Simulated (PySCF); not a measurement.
# Solvent effects on NMR parameters

Atom-mapped SMILES (the numbers label the heavy atoms): `[CH3:1][CH2:2][S:3][CH:4]1[CH2:5][CH2:6]1`. Each H is labelled by its parent atom. Ha(C5), Ha(C6) are cis to S3 on the ring; Hb(C5), Hb(C6) are trans to S3 on the ring.

GIAO PBE0/pcSseg-1 in PySCF on one PBE0-D3(BJ)/def2-SVP conformer, non-relativistic, equivalent nuclei averaged. Solvents enter as an IEF-PCM continuum (dichloromethane with ε = 8.9, methanol with ε = 32.6) around the gas-phase geometry. Shifts are referred to TMS, CS2 computed in the same medium.

In dichloromethane, δ in ppm: C2 32.6, C1 17.4, C4 15.0, C5/C6 10.2, S3 26.8, H(C2) 2.39, H(C4) 2.01, H(C1) 1.28, Hb(C5)/Hb(C6) 0.91, Ha(C5)/Ha(C6) 0.49. Dipole moment 2.23 D.

(1) How does each δ change in the more polar medium?

(2) Which nuclei move most (in ppm), and what does the model miss?

Answers

(1) 
```json
{"atoms": "C2", "environment": "sp3 CH2 bonded to S", "Δδ, methanol": "+0.1"}
{"atoms": "C1", "environment": "methyl carbon", "Δδ, methanol": "+0.1"}
{"atoms": "C4", "environment": "three-membered-ring carbon", "Δδ, methanol": "0.0"}
{"atoms": "C5/C6", "environment": "three-membered-ring carbon", "Δδ, methanol": "+0.1"}
{"atoms": "S3", "environment": "sulfide sulfur", "Δδ, methanol": "-2.2"}
{"atoms": "H(C2)", "environment": "hydrogen on an sp3 CH2 bonded to S", "Δδ, methanol": "+0.02"}
{"atoms": "H(C4)", "environment": "hydrogen on a three-membered-ring carbon", "Δδ, methanol": "+0.03"}
{"atoms": "H(C1)", "environment": "hydrogen on a methyl carbon", "Δδ, methanol": "+0.01"}
{"atoms": "Hb(C5)/Hb(C6)", "environment": "hydrogen on a three-membered-ring carbon", "Δδ, methanol": "+0.03"}
{"atoms": "Ha(C5)/Ha(C6)", "environment": "hydrogen on a three-membered-ring carbon", "Δδ, methanol": "0.00"}
```

Changes are relative to dichloromethane. The dipole moment becomes 2.33 D in methanol.

(2) S3 (sulfide sulfur, -2.2 ppm) in methanol. A continuum only polarises the solute; specific hydrogen bonds, the anisotropy of aromatic solvents and changes of geometry or conformer are outside it.

Run times: of two timed runs behind this (PBE0/pcSseg-1 NMR shielding; inputs of 16 atoms), the shorter took 47 s of wall time and the longer 53 s, on one thread (processor not recorded).
